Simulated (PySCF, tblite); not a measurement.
Isomers of C4H7N2 (doublet state). Level: GFN2-xTB in tblite, geometry and Hessian alike; calculated harmonic values, unscaled, isolated species. Errors from tens to a few hundred cm⁻¹ against measured bands are possible. One conformer each. Open shells enter through the occupations alone, without spin polarisation, and single modes of such species can be off by tens of per cent.

Electronic energies: B3LYP/pcH-1 single points on the GFN2-xTB geometries (PySCF, gas phase).

```
              SMILES  electronic energy, lowest = 0 (kJ/mol)
   [H]/N=C(\[C]=C)CN                                    89.0
          N#CC[CH]CN                                    16.9
          N#CCCC[NH]                                    27.4
         C=CN[CH]N=C                                     0.0
[H]/N=C([CH2])\C=N\C                                    24.3
```

Q: How do GFN2-xTB zero-point energies change the relative energies?

A: 
```json
{"SMILES": "C=CN[CH]N=C", "ZPE (kJ/mol)": "266.5", "of it from modes above 1550 cm⁻¹": "140.1", "electronic (kJ/mol)": "0.0", "with ZPE, lowest = 0 (kJ/mol)": "0.0", "lowest mode (cm⁻¹)": "97", "rings": "0"}
{"SMILES": "N#CC[CH]CN", "ZPE (kJ/mol)": "270.1", "of it from modes above 1550 cm⁻¹": "152.0", "electronic (kJ/mol)": "16.9", "with ZPE, lowest = 0 (kJ/mol)": "20.6", "lowest mode (cm⁻¹)": "45", "rings": "0"}
{"SMILES": "[H]/N=C([CH2])\\C=N\\C", "ZPE (kJ/mol)": "266.2", "of it from modes above 1550 cm⁻¹": "137.8", "electronic (kJ/mol)": "24.3", "with ZPE, lowest = 0 (kJ/mol)": "24.0", "lowest mode (cm⁻¹)": "76", "rings": "0"}
{"SMILES": "N#CCCC[NH]", "ZPE (kJ/mol)": "269.7", "of it from modes above 1550 cm⁻¹": "138.8", "electronic (kJ/mol)": "27.4", "with ZPE, lowest = 0 (kJ/mol)": "30.6", "lowest mode (cm⁻¹)": "80", "rings": "0"}
{"SMILES": "[H]/N=C(\\[C]=C)CN", "ZPE (kJ/mol)": "266.8", "of it from modes above 1550 cm⁻¹": "152.6", "electronic (kJ/mol)": "89.0", "with ZPE, lowest = 0 (kJ/mol)": "89.3", "lowest mode (cm⁻¹)": "31", "rings": "0"}
```

The zero-point energies span 3.9 kJ/mol, from `[H]/N=C([CH2])\C=N\C` to `N#CC[CH]CN`. The order is unchanged.

Q: And how do the electronic energies of GFN2-xTB itself compare?

A: `C=CN[CH]N=C` 0.0; `N#CC[CH]CN` 112.9; `[H]/N=C([CH2])\C=N\C` 83.6; `N#CCCC[NH]` 113.4; `[H]/N=C(\[C]=C)CN` 146.4 kJ/mol, lowest = 0. Against the energies above, taken from the same isomer `C=CN[CH]N=C`, the largest difference is 96.0 kJ/mol.

Q: What do entropy and thermal enthalpy add at 298.15 K and 1 bar (rigid rotor, harmonic oscillator, one conformer each)?

A: 
```
              SMILES  point group  symmetry number  S (J/(mol K))  H − H(0) (kJ/mol)  ZPE + H − H(0) − TS (kJ/mol)
         C=CN[CH]N=C           Cs                1          344.7              21.24                         185.0
          N#CC[CH]CN           C1                1          359.7              21.97                         184.9
[H]/N=C([CH2])\C=N\C           Cs                1          348.0              21.26                         183.7
          N#CCCC[NH]           C1                1          352.2              21.23                         185.9
   [H]/N=C(\[C]=C)CN           Cs                1          366.5              22.83                         180.4
```

S holds R ln(2S + 1) for the spin.

Wall times with 13 atoms in the input: PySCF (5 runs), 29 to 57 s each. They ran on one thread of various Arm Neoverse processors. The hosts were shared, so the times are rough.
